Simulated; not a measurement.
# Molecular dynamics of C2H3S

The input (input.yaml):

```yaml
crystal:
  periodic: [false, false, false]
  atoms:
    - { symbol: C, position_ang: [-0.7407, 0.0305, 0.0721] }
    - { symbol: C, position_ang: [-0.5163, 1.15, -0.3427] }
    - { symbol: S, position_ang: [1.0796, -1.3807, -0.3397] }
    - { symbol: H, position_ang: [-1.3075, -0.7211, 0.55] }
    - { symbol: H, position_ang: [-0.1011, 2.0061, -0.792] }
    - { symbol: H, position_ang: [1.5861, -1.0848, 0.8523] }
magnetization:
  spin_polarized: true
  initial_magnetization: 1
basis:
  gaussian: { orbitals: "6-31G*" }
hamiltonian:
  xc: b3lyp
  dispersion: d4
md:
  timestep: 0.5
  n_steps: 150
  ensemble: nve
  temperature: 1000.0
  initial_velocities: maxwell_boltzmann
  seed: 704102
```

Command:

```bash
$ dft run input.yaml --threads 1 --pin off --max-ram 2048MiB --backend cpu --events-out ev --progress --plain --runs-dir out
```

It starts from a rough guess of a transition structure, not a stationary point.

Output, in part (step lines, the closing report, with atoms numbered from 0):

```
md step     0: t =     0.00 fs  T =  1000.0 K  F+E_penalty+E_count = -12954.57005760 eV  E_kin = 0.517040 eV  conserved = -12954.05301760 eV  (33 SCF iters)
[... lines left out ...]
Total energy: -12954.43066210 eV, -476.0665460038 hartree
Atom 0 at    -1.405152     0.626297     0.138479 Å, force    -0.410030     0.473202     0.219145 eV/Å
Atom 1 at    -0.878842     1.656906    -0.253354 Å, force    -0.762565    -1.718553     0.117285 eV/Å
Atom 2 at     1.489473    -1.832367    -0.381933 Å, force    -0.278349    -0.461588    -0.406451 eV/Å
Atom 3 at    -2.048672    -0.151844     0.574547 Å, force     0.906657     0.706319    -0.388040 eV/Å
Atom 4 at    -0.458943     2.407029    -0.869452 Å, force     0.344221     0.462008     0.042464 eV/Å
Atom 5 at     1.886186    -0.828917     0.392892 Å, force     0.200066     0.538613     0.415597 eV/Å
Dipole moment:    -0.026450     0.206824     0.101835 e Å
```

The steps, from the saved trajectory:

```
time (fs)  T (K)  potential energy less start (eV)  conserved less start (meV/atom)
        0   1000                             0.000                             0.00
      2.5    883                             0.062                             0.19
        5    739                             0.136                             0.17
      7.5    650                             0.183                             0.28
       10    859                             0.073                             0.02
     12.5    730                             0.141                             0.16
       15    644                             0.186                             0.28
     17.5    906                             0.049                             0.04
       20    864                             0.072                             0.17
     22.5    778                             0.116                             0.18
       25    848                             0.080                             0.19
     27.5    978                             0.011                             0.06
       30    800                             0.105                             0.22
     32.5    803                             0.103                             0.14
       35    915                             0.045                             0.10
     37.5    772                             0.119                             0.15
       40    645                             0.185                             0.29
     42.5    894                             0.055                             0.02
       45    771                             0.119                             0.18
     47.5    688                             0.162                             0.19
       50    823                             0.092                             0.15
     52.5    846                             0.080                             0.09
       55    665                             0.175                             0.25
     57.5    781                             0.114                             0.15
       60    908                             0.048                             0.08
     62.5    709                             0.152                             0.19
       65    693                             0.160                             0.16
     67.5    799                             0.104                             0.05
       70    565                             0.226                             0.21
     72.5    521                             0.249                             0.25
       75    731                             0.140                             0.06
```

All steps were run. The conserved energy stayed within 0.33 meV per atom of its start (net change 0.061 meV per atom), so the integration is sound. A run of 0.075 ps of so small a system gives no equilibrium averages.

The planned step would form C1–S3. These pairs go: C1–S3 2.34 → 3.83 Å. In the last frame they stand as before the step, as by distances they already did in the first (other bonds may differ from the relaxed reactants and products). It ends as C2H2 + HS. Pairs count as bonded within 1.25 times the sum of covalent radii (0.12 Å more for H–H).

Last frame:

```xyz
6
Properties=species:S:1:pos:R:3
C -1.405 0.626 0.139
C -0.879 1.657 -0.253
S 1.490 -1.832 -0.382
H -2.049 -0.152 0.575
H -0.459 2.407 -0.870
H 1.886 -0.829 0.393
```

The run took 6.1 min on 1 thread of Arm Neoverse V2 (shared host), peak memory 0.13 GiB.
